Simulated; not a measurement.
# C4H8: energies up the ladder, part 2 of 2

Wanted for C4H8: energies up the ladder.

Gaussian bases. Earlier steps stand in the parts before.

## (7) Single point, B3LYP-D4/def2-TZVPP

Contents of input.yaml:

```yaml
crystal:
  periodic: [false, false, false]
  atoms:
    - { symbol: C, position_ang: [1.7901966, 0.27232668, -0.32008185] }
    - { symbol: C, position_ang: [0.59520719, 0.51479772, 0.19956281] }
    - { symbol: C, position_ang: [-0.45774442, -0.51138883, 0.45431446] }
    - { symbol: C, position_ang: [-1.7459907, -0.2259049, -0.3094928] }
    - { symbol: H, position_ang: [2.09242545, -0.73343304, -0.59411422] }
    - { symbol: H, position_ang: [2.50900595, 1.06509121, -0.48788335] }
    - { symbol: H, position_ang: [0.33140917, 1.53968283, 0.45643771] }
    - { symbol: H, position_ang: [-0.67998517, -0.53725032, 1.52748584] }
    - { symbol: H, position_ang: [-0.07381507, -1.50074307, 0.19060768] }
    - { symbol: H, position_ang: [-2.51274367, -0.9685392, -0.08127335] }
    - { symbol: H, position_ang: [-2.14665415, 0.75710322, -0.05069289] }
    - { symbol: H, position_ang: [-1.57053119, -0.2381423, -1.38688004] }
basis:
  gaussian: { orbitals: def2-TZVPP }
hamiltonian:
  xc: { name: B3LYP }
  dispersion: d4
```

The run is started by

```bash
> dft run input.yaml --threads 4 --pin off --max-ram 10240MiB --backend cpu --events-out ev --progress --plain --runs-dir out
```

Log:

```text
Warning: RAYON_NUM_THREADS=4 ignored (pool sized by the plan → 4); use --threads N
Engine: dft, aarch64-unknown-linux-gnu
Functional definition: B3LYP
  parameter a0 = 0.2
  parameter ax = 0.72
  parameter ac = 0.81
  exchange = (1 - a0 - ax)*slater_x + ax*b88_x + a0*exact_x
  correlation = (1 - ac)*vwn_rpa_c + ac*lyp_c
1192 factors; their error is unknown
mean field evaluation 1: about -4268.4779 eV, gradient 6.9e1 eV
mean field evaluation 2: about -4261.3950 eV, gradient 8.5e1 eV
mean field evaluation 4: about -4279.9176 eV, gradient 7.8e0 eV
mean field evaluation 8: about -4280.0585 eV, gradient 6.7e-2 eV
mean field evaluation 16: about -4280.0394 eV, gradient 3.1e-5 eV
mean field -4280.03941484 eV, -157.2885473803 hartree, gradient 3.1e-5 eV, S^2 0.000000; 0 other end points of the search recorded, 0 dependent functions left out
reference -4280.03970182 eV, -157.2885579268 hartree; 16, 16 occupied and 220, 220 virtual orbitals, 1192 factors
Total energy: -4280.33530006 eV, -157.2994209616 hartree
```

Run time: 1.5 s. Hardware: 4 threads of Arm Neoverse V2, shared host; peak memory 0.37 GiB.

## (8) Single point, wB97M-V/def2-TZVPP

input.yaml, as its differences from that of step 7:

```diff
@@ -18,3 +18,2 @@
 hamiltonian:
-  xc: { name: B3LYP }
-  dispersion: d4
+  xc: { name: wB97M-V }
```

The run is started by

```bash
> dft run input.yaml --threads 4 --pin off --max-ram 10240MiB --backend cpu --events-out ev --progress --plain --runs-dir out
```

Log:

```text
Warning: RAYON_NUM_THREADS=4 ignored (pool sized by the plan → 4); use --threads N
[... 1 set-up line as earlier in the session ...]
Functional definition: wB97M-V
  parameter omega = 0.3/bohr
  parameter cx = 0.15
  parameter cx01 = 1.007
  parameter cx10 = 0.259
  parameter css00 = 0.443
  parameter css04 = -1.437
  parameter css10 = -4.535
  parameter css20 = -3.390
  parameter css43 = 4.278
  parameter cos00 = 1.000
  parameter cos10 = 1.358
  parameter cos20 = 2.924
  parameter cos21 = -8.812
  parameter cos60 = -1.390
  parameter cos61 = 9.142
  parameter b = 6.0
  parameter c = 0.01
  gx(w, u) = 1 - cx + cx01*u + cx10*w
  gss(w, u) = css00 + css04*u^4 + css10*w + css20*w^2 + css43*w^4*u^3
  gos(w, u) = cos00 + cos10*w + (cos20 + cos21*u)*w^2 + (cos60 + cos61*u)*w^6
  exchange = spin_sum(e_x_unif_sr(omega)*gx(b97_w, b97_u_x)) + cx*exact_x_sr(omega) + exact_x_lr(omega)
  correlation = spin_sum(e_c_pw_mod_same_spin*gss(b97_w, b97_u_same))
      + integral(e_c_pw_mod_opposite_spin*gos(b97_w_opposite, b97_u_opposite)) + vv10(b, c)
1192 factors; their error is unknown
324 factors; integrals over basis functions are off by at most 1.1e-5 eV
mean field evaluation 1: about -4272.0499 eV, gradient 4.7e1 eV
mean field evaluation 2: about -4274.6175 eV, gradient 3.3e1 eV
mean field evaluation 4: about -4277.1557 eV, gradient 1.8e0 eV
mean field evaluation 8: about -4277.1731 eV, gradient 6.1e-2 eV
mean field evaluation 16: about -4277.1495 eV, gradient 1.0e-4 eV
mean field -4277.14951989 eV, -157.1823456998 hartree, gradient 1.6e-5 eV, S^2 0.000000; 0 other end points of the search recorded, 0 dependent functions left out
reference -4277.14956814 eV, -157.1823474730 hartree; 16, 16 occupied and 220, 220 virtual orbitals, 1192 factors
Total energy: -4277.14956814 eV, -157.1823474730 hartree
```

Run time: 4.7 s. Hardware: 4 threads of Arm Neoverse V2, shared host; peak memory 0.51 GiB.

## (9) Single point, B2PLYP/def2-TZVPP

input.yaml, as its differences from that of step 8:

```diff
@@ -18,2 +18,2 @@
 hamiltonian:
-  xc: { name: wB97M-V }
+  xc: { name: B2PLYP }
```

The run is started by

```bash
> dft run input.yaml --threads 4 --pin off --max-ram 10240MiB --backend cpu --events-out ev --progress --plain --runs-dir out
```

Log:

```text
Warning: RAYON_NUM_THREADS=4 ignored (pool sized by the plan → 4); use --threads N
[... 1 set-up line as earlier in the session ...]
Functional definition: B2PLYP
  parameter a = 0.53
  parameter c = 0.27
  exchange = (1 - a)*b88_x + a*exact_x
  correlation = (1 - c)*lyp_c + c*(mp2_os + mp2_ss)
1365 factors; integrals over basis functions are off by at most 9.4e-4 eV
mean field evaluation 1: about -4263.3966 eV, gradient 5.0e1 eV
mean field evaluation 2: about -4263.3957 eV, gradient 5.0e1 eV
mean field evaluation 4: about -4269.4424 eV, gradient 4.0e0 eV
mean field evaluation 8: about -4269.4805 eV, gradient 3.1e-1 eV
mean field evaluation 16: about -4269.4807 eV, gradient 8.0e-5 eV
mean field -4269.48068603 eV, -156.9005212538 hartree, gradient 1.7e-6 eV, S^2 0.000000; 0 other end points of the search recorded, 0 dependent functions left out
4 core orbitals not correlated: weight in the atoms' cores, before any rotation towards them, 1.000 or more for the frozen orbitals, at most 0.000 for the correlated occupied ones
reference -4269.48086507 eV, -156.9005278334 hartree; 12, 12 occupied and 220, 220 virtual orbitals, 1365 factors
second order -22.46196095 eV of doubles, -0.00000000 eV of singles
Total energy: -4275.54559453 eV, -157.1234025301 hartree
```

It took 3 s on 4 threads of Arm Neoverse V2, shared host; peak memory 0.54 GiB.

## (10) Single point, LDA/def2-TZVPP

input.yaml, as its differences from that of step 9:

```diff
@@ -18,2 +18,2 @@
 hamiltonian:
-  xc: { name: B2PLYP }
+  xc: lda
```

The run is started by

```bash
> dft run input.yaml --threads 4 --pin off --max-ram 10240MiB --backend cpu --events-out ev --progress --plain --runs-dir out
```

Log:

```text
Warning: RAYON_NUM_THREADS=4 ignored (pool sized by the plan → 4); use --threads N
[... 1 set-up line as earlier in the session ...]
Functional definition: SPW92
  exchange = slater_x
  correlation = pw_c
1192 factors; their error is unknown
mean field evaluation 1: about -4221.5351 eV, gradient 8.4e1 eV
mean field evaluation 2: about -4192.8117 eV, gradient 1.3e2 eV
mean field evaluation 4: about -4237.6172 eV, gradient 2.1e1 eV
mean field evaluation 8: about -4238.6843 eV, gradient 2.7e-1 eV
mean field evaluation 16: about -4238.6524 eV, gradient 4.1e-4 eV
mean field -4238.65237338 eV, -155.7676016598 hartree, gradient 3.7e-5 eV, S^2 0.000000; 0 other end points of the search recorded, 0 dependent functions left out
reference -4238.65241426 eV, -155.7676031621 hartree; 16, 16 occupied and 220, 220 virtual orbitals, 1192 factors
Total energy: -4238.65241426 eV, -155.7676031621 hartree
```

It took 0.82 s on 4 threads of Arm Neoverse V2, shared host; peak memory 0.24 GiB.

## (11) Single point, PBE0-D4/def2-SVP

input.yaml, as its differences from that of step 10:

```diff
@@ -16,4 +16,5 @@
 basis:
-  gaussian: { orbitals: def2-TZVPP }
+  gaussian: { orbitals: def2-SVP }
 hamiltonian:
-  xc: lda
+  xc: pbe0
+  dispersion: d4
```

The run is started by

```bash
> dft run input.yaml --threads 4 --pin off --max-ram 10240MiB --backend cpu --events-out ev --progress --plain --runs-dir out
```

Log:

```text
Warning: RAYON_NUM_THREADS=4 ignored (pool sized by the plan → 4); use --threads N
[... 7 set-up lines as earlier in the session ...]
1096 factors; their error is unknown
mean field evaluation 1: about -4262.9939 eV, gradient 5.0e1 eV
mean field evaluation 2: about -4262.4177 eV, gradient 5.3e1 eV
mean field evaluation 4: about -4269.6200 eV, gradient 2.9e0 eV
mean field evaluation 8: about -4269.6374 eV, gradient 2.3e-2 eV
mean field evaluation 16: about -4269.6163 eV, gradient 3.4e-5 eV
mean field -4269.61629143 eV, -156.9055046602 hartree, gradient 3.4e-5 eV, S^2 0.000000; 0 other end points of the search recorded, 0 dependent functions left out
reference -4269.61631628 eV, -156.9055055733 hartree; 16, 16 occupied and 80, 80 virtual orbitals, 1096 factors
Total energy: -4269.77129822 eV, -156.9112010547 hartree
```

Run time: 0.57 s. Hardware: 4 threads of Arm Neoverse V2, shared host; peak memory 0.15 GiB.

## (12) Single point, PBE-D4/def2-SVP

input.yaml, as its differences from that of step 11:

```diff
@@ -18,3 +18,3 @@
 hamiltonian:
-  xc: pbe0
+  xc: pbe
   dispersion: d4
```

The run is started by

```bash
> dft run input.yaml --threads 4 --pin off --max-ram 10240MiB --backend cpu --events-out ev --progress --plain --runs-dir out
```

Log:

```text
Warning: RAYON_NUM_THREADS=4 ignored (pool sized by the plan → 4); use --threads N
[... 6 set-up lines as earlier in the session ...]
1096 factors; their error is unknown
mean field evaluation 1: about -4257.3274 eV, gradient 6.5e1 eV
mean field evaluation 2: about -4245.1408 eV, gradient 9.2e1 eV
mean field evaluation 4: about -4268.5084 eV, gradient 1.0e1 eV
mean field evaluation 8: about -4268.7140 eV, gradient 3.1e-1 eV
mean field evaluation 16: about -4268.7142 eV, gradient 3.7e-5 eV
mean field -4268.71417524 eV, -156.8723525019 hartree, gradient 3.7e-5 eV, S^2 0.000000; 0 other end points of the search recorded, 0 dependent functions left out
reference -4268.71420595 eV, -156.8723536302 hartree; 16, 16 occupied and 80, 80 virtual orbitals, 1096 factors
Total energy: -4268.90032775 eV, -156.8791934804 hartree
```

Run time: 0.55 s. Hardware: 4 threads of Arm Neoverse V2, shared host; peak memory 0.12 GiB.

## (13) Single point, CCSD(T)/def2-TZVPP

input.yaml, as its differences from that of step 12:

```diff
@@ -16,5 +16,4 @@
 basis:
-  gaussian: { orbitals: def2-SVP }
-hamiltonian:
-  xc: pbe
-  dispersion: d4
+  gaussian: { orbitals: def2-TZVPP }
+correlation:
+  method: ccsd_t
```

The run is started by

```bash
> dft run input.yaml --threads 4 --pin off --max-ram 10240MiB --backend cpu --events-out ev --progress --plain --runs-dir out
```

Log:

```text
Warning: RAYON_NUM_THREADS=4 ignored (pool sized by the plan → 4); use --threads N
[... 1 set-up line as earlier in the session ...]
Functional definition: HF
  exchange = exact_x
  correlation = 0
1365 factors; integrals over basis functions are off by at most 9.4e-4 eV
mean field evaluation 1: about -4246.2236 eV, gradient 3.4e1 eV
mean field evaluation 2: about -4246.2283 eV, gradient 3.4e1 eV
mean field evaluation 4: about -4249.5161 eV, gradient 3.5e0 eV
mean field evaluation 8: about -4249.5591 eV, gradient 1.3e-4 eV
mean field evaluation 16: about -4249.5561 eV, gradient 2.1e-1 eV
mean field -4249.55906304 eV, -156.1684151122 hartree, gradient 1.4e-6 eV, S^2 0.000000; 0 other end points of the search recorded, 0 dependent functions left out
4 core orbitals not correlated: weight in the atoms' cores, before any rotation towards them, 1.000 or more for the frozen orbitals, at most 0.000 for the correlated occupied ones
reference -4249.55906304 eV, -156.1684151122 hartree; 12, 12 occupied and 220, 220 virtual orbitals, 1365 factors
second order -18.54860832 eV of doubles, -0.00000000 eV of singles
cycle   1  -19.20429226 eV  change   -6.6e-1 eV  update   8.5e-2
cycle   2  -19.67679826 eV  change   -4.7e-1 eV  update   2.6e-2
cycle   3  -19.75444140 eV  change   -7.8e-2 eV  update   1.1e-2
cycle   4  -19.75257245 eV  change    1.9e-3 eV  update   2.9e-3
cycle   5  -19.75319328 eV  change   -6.2e-4 eV  update   9.9e-4
cycle   6  -19.75327563 eV  change   -8.2e-5 eV  update   2.7e-4
cycle   7  -19.75322223 eV  change    5.3e-5 eV  update   7.2e-5
cycle   8  -19.75323138 eV  change   -9.2e-6 eV  update   3.0e-5
perturbative correction -0.81083133 eV, -0.0297975017 hartree
Total energy: -4270.12312575 eV, -156.9241304779 hartree
```

Wall time 62 s (4 threads of Arm Neoverse V2, shared host); peak memory 4.5 GiB.

## (14) Single point, MP2/def2-QZVPP

input.yaml, as its differences from that of step 13:

```diff
@@ -16,4 +16,4 @@
 basis:
-  gaussian: { orbitals: def2-TZVPP }
+  gaussian: { orbitals: def2-QZVPP.json }
 correlation:
-  method: ccsd_t
+  method: mp2
```

The run is started by

```bash
> dft run input.yaml --threads 4 --pin off --max-ram 10240MiB --backend cpu --events-out ev --progress --plain --runs-dir out
```

Log:

```text
Warning: RAYON_NUM_THREADS=4 ignored (pool sized by the plan → 4); use --threads N
[... 4 set-up lines as earlier in the session ...]
2758 factors; integrals over basis functions are off by at most 9.8e-4 eV
mean field evaluation 1: about -4246.0083 eV, gradient 3.7e1 eV
mean field evaluation 2: about -4246.0098 eV, gradient 3.7e1 eV
mean field evaluation 4: about -4249.7134 eV, gradient 3.7e0 eV
mean field evaluation 8: about -4249.7608 eV, gradient 1.4e-4 eV
mean field -4249.76081988 eV, -156.1758295394 hartree, gradient 1.5e-6 eV, S^2 0.000000; 0 other end points of the search recorded, 0 dependent functions left out
4 core orbitals not correlated: weight in the atoms' cores, before any rotation towards them, 1.000 or more for the frozen orbitals, at most 0.000 for the correlated occupied ones
reference -4249.76081988 eV, -156.1758295394 hartree; 12, 12 occupied and 452, 452 virtual orbitals, 2758 factors
second order -19.70808930 eV of doubles, -0.00000000 eV of singles
Total energy: -4269.46890918 eV, -156.9000884624 hartree
```

It took 14 s on 4 threads of Arm Neoverse V2, shared host; peak memory 2.8 GiB.

## (15) Extrapolation to the basis-set limit

CCSD(T)/CBS estimate, frozen core: MP2 correlation extrapolated, CCSD(T) less MP2 from the smaller set, from def2-TZVPP and def2-QZVPP: mean field -4249.7886 eV, total -4272.3710 eV. The exponents are 7.88 (mean field) and 2.97 (correlation).

## (16) Geometries side by side

```csv
level,C1–C2 (Å),C2–C3 (Å),C3–C4 (Å),rotational constants (MHz),dipole (D),highest frequency (cm⁻¹),CPU time
PBE0-D4/def2-TZVPP,1.3255,1.4922,1.5246,"22912, 4189.3, 4088.7",0.42,3236,63 s
```

Constants are for the commonest isotopes at the equilibrium geometry; times are CPU times of the relaxations.

## (17) Total energies

```csv
level,energy (eV),CPU time
PBE-D4/def2-TZVPP,-4273.6987,4.5 s
r2SCAN-D4/def2-TZVPP,-4276.9344,8.8 s
B3LYP-D4/def2-TZVPP,-4280.3353,5.2 s
wB97M-V/def2-TZVPP,-4277.1496,18 s
B2PLYP/def2-TZVPP,-4275.5456,11 s
LDA/def2-TZVPP,-4238.6524,2.8 s
PBE0-D4/def2-SVP,-4269.7713,1.9 s
PBE-D4/def2-SVP,-4268.9003,1.9 s
CCSD(T)/def2-TZVPP,-4270.1231,4.1 min
MP2/def2-QZVPP,-4269.4689,55 s
CCSD(T)/CBS,-4272.3710,-
```

## (18) What came out

What follows sums up all 2 parts.

```
                         quantity             value
      C1–C2 at PBE0-D4/def2-TZVPP           1.325 Å
      C2–C3 at PBE0-D4/def2-TZVPP           1.492 Å
      C3–C4 at PBE0-D4/def2-TZVPP           1.525 Å
frequencies at PBE0-D4/def2-TZVPP  109 to 3236 cm⁻¹
            energy at CCSD(T)/CBS      -4272.371 eV
```

What this shows: No mode is imaginary, so the geometry is a minimum. These totals serve in differences with atoms or fragments at the same level; alone they don't rank the methods.
